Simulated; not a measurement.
The same path of C$_{3}$H$_{4}$FN (9 atoms, charge 0, multiplicity 1) was run twice with different band settings. The coordinate that changes most is the dihedral H6–C1–C2–F3.

All numbers below come from RKS B3LYP-D4/def2-SVP.

Relaxed end points:

```xyz
9
Properties=species:S:1:pos:R:3
C 0.036 -1.172 -0.591
C 0.572 0.088 -0.001
F 1.921 0.124 0.141
C -0.146 1.116 0.420
N -0.820 2.122 0.648
H -1.058 -1.129 -0.683
H 0.303 -2.043 0.032
H 0.463 -1.335 -1.595
H -1.183 2.182 1.611
```

```xyz
9
Properties=species:S:1:pos:R:3
C -0.036 -1.227 -0.467
C 0.429 -0.087 0.375
F 1.279 -0.426 1.378
C 0.054 1.176 0.250
N -0.176 2.362 0.010
H -0.559 -1.980 0.148
H 0.823 -1.725 -0.947
H -0.721 -0.881 -1.254
H -1.005 2.741 0.490
```

Common settings: movable images 9; spring 5.0 eV/Å²; start path IDPP; force threshold 0.05 eV/Å; iteration limit 27; end points relaxed.

| run | climbing image | optimiser |
| --- | --- | --- |
| 1 | yes | quadratic models (default) |
| 2 | from the first iteration | fire |

Question: What does each run give, and how far can it be trusted?

Answer: Run 1: converged after 7 iterations, highest image 0.101 eV above the first end. A vibrational analysis at the climbing image gives one clearly imaginary mode, 205i cm⁻¹: a first-order saddle point.
Run 2: converged after 17 iterations, highest image 0.102 eV above the first end. Another band between the same ends (9 images) ends at a top of the same energy, where a vibrational analysis finds 1 clearly imaginary mode.

Wall time of the runs: B3LYP-D4/def2-SVP relaxation (2 runs, 9 atoms), 2.5 min each; B3LYP-D4/def2-SVP vibrational analysis, 4.8 min; B3LYP-D4/def2-SVP path search (2 runs, 9 atoms), 8.5 to 18 min each. They ran on one thread of Intel Xeon at 2.5 GHz (Skylake/Cascade Lake). Each time covers all that its run computed. The hosts were shared with other jobs. The program was a development build.
